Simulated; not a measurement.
Input file for the program: R-CCSD(T)/aug-cc-pVTZ on CH4O (SMILES CO).

Input:
```yaml
crystal:
  periodic: [false, false, false]
  atoms:
    - {symbol: C, position_ang: [0.31074965, -0.56004906, 0.25018440]}
    - {symbol: O, position_ang: [-0.37327765, 0.62179877, 0.66300075]}
    - {symbol: H, position_ang: [0.85708018, -0.40363939, -0.68452736]}
    - {symbol: H, position_ang: [-0.45096744, -1.31991489, 0.08286835]}
    - {symbol: H, position_ang: [1.00265746, -0.91502922, 1.01962444]}
    - {symbol: H, position_ang: [0.27898971, 1.31903466, 0.78971361]}
basis:
  gaussian:
    orbitals: aug-cc-pVTZ
magnetization: {spin_polarized: false}
correlation: {method: ccsd_t, electrons: outside_noble_gas}
scf: {lower_state_search: off}
```

Program output:

```
WARN dft: RAYON_NUM_THREADS=2 ignored (pool sized by the plan → 2); use --threads N
Functional definition: HF
these checks for a lower state are left out or cut short: stability, starts, cluster_reference, orbital_swaps, neighbouring_geometries, increment
integrals: 0.65 GiB planned
1042 factors; integrals over basis functions are off by at most 9.1e-4 eV
mean field: 0.42 GiB planned
mean field evaluation 1: about -3129.8665 eV, gradient 3.1e1 eV
mean field evaluation 2: about -3129.8666 eV, gradient 3.1e1 eV
mean field evaluation 4: about -3131.7856 eV, gradient 2.7e0 eV
mean field evaluation 8: about -3131.8073 eV, gradient 1.2e-4 eV
mean field -3131.80729301 eV, -115.0917952030 hartree, gradient 2.6e-6 eV, S^2 0.000000; 0 other end points of the search recorded, 0 dependent functions left out
2 core orbitals not correlated
reference -3131.80729301 eV, -115.0917952030 hartree; 7, 7 occupied and 175, 175 virtual orbitals, 1042 factors
second order -11.89611804 eV of doubles, -0.00000000 eV of singles
coupled cluster: 1.85 GiB planned
cycle   1  -12.05059049 eV  change   -1.5e-1 eV  update   6.5e-2
cycle   2  -12.31862090 eV  change   -2.7e-1 eV  update   1.8e-2
cycle   3  -12.37644696 eV  change   -5.8e-2 eV  update   8.6e-3
cycle   4  -12.37159024 eV  change    4.9e-3 eV  update   1.8e-3
cycle   5  -12.37166218 eV  change   -7.2e-5 eV  update   7.3e-4
cycle   6  -12.37195087 eV  change   -2.9e-4 eV  update   2.3e-4
cycle   7  -12.37186543 eV  change    8.5e-5 eV  update   8.6e-5
cycle   8  -12.37183232 eV  change    3.3e-5 eV  update   2.9e-5
cycle   9  -12.37183726 eV  change   -4.9e-6 eV  update   1.1e-5
perturbative correction -0.43312758 eV, -0.0159171449 hartree
Total energy: -3144.61225785 eV, -115.5623689812 hartree
Checks for a lower state left out: stability, starts, cluster_reference, orbital_swaps, neighbouring_geometries, increment
```

The run converged.

Cost: roughly 40 core-seconds.
